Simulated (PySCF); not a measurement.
Compound: C₄H₄O₂.
InChI=1S/C4H4O2/c1-4(2-5)3-6/h2H,1H3

Computed, not measured: EOM-IP-CCSD/aug-cc-pVDZ in PySCF, restricted Hartree–Fock reference, 6 core orbitals frozen, non-relativistic, gas phase, PBE0-D3(BJ)/def2-SVP geometry.

Hartree–Fock orbital energies give these Koopmans values (eV): HOMO 10.06, HOMO-1 11.91, HOMO-2 14.71, HOMO-3 15.23, HOMO-4 15.74, HOMO-5 16.18, HOMO-6 17.09, HOMO-7 18.14.

Q: What vertical ionisation energies does EOM-IP-CCSD give?

A: 
```json
{"leading hole (HF orbital)": "HOMO", "Koopmans (eV)": "10.06", "EOM-IP-CCSD (eV)": "9.45", "change (eV)": "-0.61", "one-hole share": "0.95"}
{"leading hole (HF orbital)": "HOMO-1", "Koopmans (eV)": "11.91", "EOM-IP-CCSD (eV)": "10.02", "change (eV)": "-1.89", "one-hole share": "0.94"}
{"leading hole (HF orbital)": "HOMO-2", "Koopmans (eV)": "14.71", "EOM-IP-CCSD (eV)": "13.63", "change (eV)": "-1.08", "one-hole share": "0.91"}
{"leading hole (HF orbital)": "HOMO-3", "Koopmans (eV)": "15.23", "EOM-IP-CCSD (eV)": "14.07", "change (eV)": "-1.16", "one-hole share": "0.95"}
{"leading hole (HF orbital)": "HOMO-4", "Koopmans (eV)": "15.74", "EOM-IP-CCSD (eV)": "14.23", "change (eV)": "-1.51", "one-hole share": "0.95"}
{"leading hole (HF orbital)": "HOMO-5", "Koopmans (eV)": "16.18", "EOM-IP-CCSD (eV)": "14.95", "change (eV)": "-1.23", "one-hole share": "0.94"}
{"leading hole (HF orbital)": "HOMO-6", "Koopmans (eV)": "17.09", "EOM-IP-CCSD (eV)": "15.08", "change (eV)": "-2.01", "one-hole share": "0.93"}
{"leading hole (HF orbital)": "HOMO-7", "Koopmans (eV)": "18.14", "EOM-IP-CCSD (eV)": "16.44", "change (eV)": "-1.70", "one-hole share": "0.92"}
```

Q: Does the order of the lines follow the orbital energies?

A: Yes, no two lines change places. The corrections run from -2.01 to -0.61 eV, with a mean of -1.40 eV over the 8 lines; no line lies above its Koopmans value. Koopmans values leave out both the relaxation of the orbitals and the change in correlation energy.

Q: At what kinetic energies would He I light (21.22 eV) eject these electrons?

A: 11.77 eV (HOMO), 11.20 eV (HOMO-1), 7.59 eV (HOMO-2), 7.15 eV (HOMO-3), 6.99 eV (HOMO-4), 6.27 eV (HOMO-5), 6.14 eV (HOMO-6), 4.78 eV (HOMO-7).

Lines less than 0.15 eV apart could change places at a higher level. One root was sought for each valence orbital with −ε under 21 eV, eight at most, so deeper holes and satellites are missing; no vibrational structure.

On Arm Neoverse V1, one thread, no GPU, on a shared host, this took 13 min wall and 3.1 GiB of memory at its peak.

Conformer computed: `[CH3:1][C:2](=[C:3]=[O:4])[CH:5]=[O:6]`: C1–C2–C5–O6 1°.

One conformer stands for the species.
